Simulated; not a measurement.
**Reading a saddle point**

A first-order saddle point of CH$_{10}$Si$_{2}$, singlet, PBE0-D4/def2-TZVP, with one imaginary mode of 1569i cm⁻¹:

```xyz
13
angstrom
Si -0.7444 0.0299 0.3029
H -0.1690 -1.5457 -0.1561
H -2.0399 -0.6307 0.6127
H -1.1490 1.4982 0.2294
Si 1.0310 -0.0593 1.8166
H -0.1940 -0.7860 -1.0211
C -0.2931 0.3108 -1.7981
H 2.2885 0.0099 1.0193
H 1.0147 -1.3481 2.5566
H 1.0345 1.0723 2.7857
H 0.0660 -0.3622 -2.5890
H 0.4279 1.1186 -1.6755
H -1.2732 0.6923 -2.0833
```

Computed with an electronic-structure code (basis: def2-TZVPP and def2-QZVPP); correlated methods freeze the cores. Extrapolation: Hartree–Fock as exp(−7.88 √X), correlation as X^−2.97.

Problem. Which contacts change along the imaginary mode, and what lies on either side? (A judgement: the text doesn't fix the answer.)

Solution. By the calculation: The step is Si₂H₆ ([SiH3][SiH3]) + CH₄ → CH₈Si₂ ([CH3][SiH2][SiH3]) + H₂, with the molecules in contact on both sides. Shortening one way: Si1–C7, H2–H6; lengthening the same way: Si1–H2, H6–C7.
| pair | one side (Å) | saddle (Å) | other side (Å) |
| --- | --- | --- | --- |
| Si1–C7 | 3.92 | 2.17 | 1.88 |
| H2–H6 | 3.16 | 1.15 | 0.75 |
| Si1–H2 | 1.49 | 1.74 | 3.68 |
| H6–C7 | 1.09 | 1.35 | 3.74 |

Problem. Which side is lower, and how far does the saddle lie above each? (Judge from chemistry; the value comes from the calculation.)

Solution. Computed: The side with Si1–H2, H6–C7 short is lower by 7.43 kcal/mol; the saddle lies 80.40 kcal/mol above it and 72.98 kcal/mol above the other (CCSD(T) at an estimated basis limit (MP2 extrapolated from triple and quadruple zeta, plus CCSD(T) − MP2 in triple zeta); electronic energies).

T1 diagnostic: at most 0.013.

Labels in which every atom is bracketed show which atoms are joined, not bond orders.

For scale, one of the runs: CCSD(T)/def2-TZVPP, 255 basis functions, launched by `dft run in.yaml --threads 4 --pin off --events-out ev --progress --plain --max-ram 9574MiB`. Hardware: 4 CPU threads of an Intel Xeon, shared host. Wall time 110 s; peak host memory 5.3 GiB.
